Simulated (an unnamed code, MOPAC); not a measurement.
Species: tert-butylsilane, C₄H₁₂Si, net charge 0, singlet state. SMILES: [SiH3]C(C)(C)C
Geometry from a B3LYP-D3(BJ)/def2-TZVP (unnamed code) optimisation:
```
C
C 1 1.5358
H 2 1.0923 1 111.73
H 2 1.0923 3 107.92 1 123.22
H 2 1.0951 3 107.55 4 115.76
C 1 1.5358 2 109.63 3 -59.29
H 6 1.0923 1 111.73 2 59.29
H 6 1.0923 7 107.92 1 -123.22
H 6 1.0951 7 107.55 8 -115.76
C 1 1.5358 2 109.63 3 -179.68
H 10 1.0923 1 111.73 2 -59.29
H 10 1.0923 11 107.92 1 123.22
H 10 1.0951 11 107.55 12 115.76
Si 1 1.8968 2 109.31 3 60.51
H 14 1.4846 1 110.36 2 -60.00
H 14 1.4846 15 108.57 1 121.07
H 14 1.4846 15 108.57 16 117.85
```
Charge 0, spin multiplicity 1.

PM3 beside other levels, property by property. Conventions: no spin-orbit coupling; valence correlation only; 6-311+G** with 5d, 6d on Na to Ar in the unnamed code; non-relativistic; no dispersion term unless named; UHF or UKS for open shells. CBS(X,Y): correlation extrapolated as X^-3; Hartree-Fock from the larger set. [CCSD(T)-MP2]/basis is that difference in the basis named. Ab initio and DFT rows: single points at B3LYP-D3(BJ) geometries (unnamed code), with unscaled harmonic terms from B3LYP/6-31G* (unnamed code) at its own minima, enthalpies of formation by atomisation with measured atoms. Semi-empirical rows: MOPAC heats of formation at their own minima for 298 K.

Coupled cluster (unnamed code) is a level with limits of its own, used here on species with T1 under 0.025 (0.045 for open shells) and stable references: (a) RI-MP2/CBS(cc-pV(T+d)Z,cc-pV(Q+d)Z)+[CCSD(T)-MP2]/cc-pV(D+d)Z; (b) RI-MP2/CBS(cc-pV(T+d)Z,cc-pV(Q+d)Z)+[CCSD(T)-MP2]/cc-pV(T+d)Z; (c) CCSD(T)/CBS(cc-pV(T+d)Z,cc-pV(Q+d)Z).

```tsv
property	PM3 (MOPAC)	AM1 (MOPAC)	B3LYP/STO-3G (unnamed code)	B3LYP/6-311+G** (unnamed code)	to compare with
C-Si bond dissociation enthalpy at 298 K, to [SiH3] (SiH3) + C[C](C)C (kcal/mol)	56.0	40.6	100.8	66.7	80.7 coupled cluster (a)
H-Si bond dissociation enthalpy at 298 K, to CC(C)(C)[SiH2] + H atom (kcal/mol)	78.5	70.3	124.9	90.1	93.2 coupled cluster (b)
enthalpy of formation at 298 K (kcal/mol)	-23.2	-22.4	-370.6	3.0	-18.9 coupled cluster (c)
```

As the rows show:
- C-Si bond dissociation enthalpy at 298 K, to [SiH3] (SiH3) + C[C](C)C: PM3 lies 24.7 kcal/mol below coupled cluster.
- H-Si bond dissociation enthalpy at 298 K, to CC(C)(C)[SiH2] + H atom: PM3 lies 14.7 kcal/mol below coupled cluster.
- enthalpy of formation at 298 K: PM3 lies 4.3 kcal/mol below coupled cluster.

The properties are those with a value to compare with, at most eight drawn at random. No case is left out for the size of its miss. Left out are saddle points of the reference geometry, anions that the best level run finds unbound, excited spin states, species near biochemistry, 298 K rows of species without real B3LYP wavenumbers, cases with under five habitual levels, runs that failed or that the program found above a lower state of the same kind, table entries that another table contradicts, and a share of species set aside by lot.
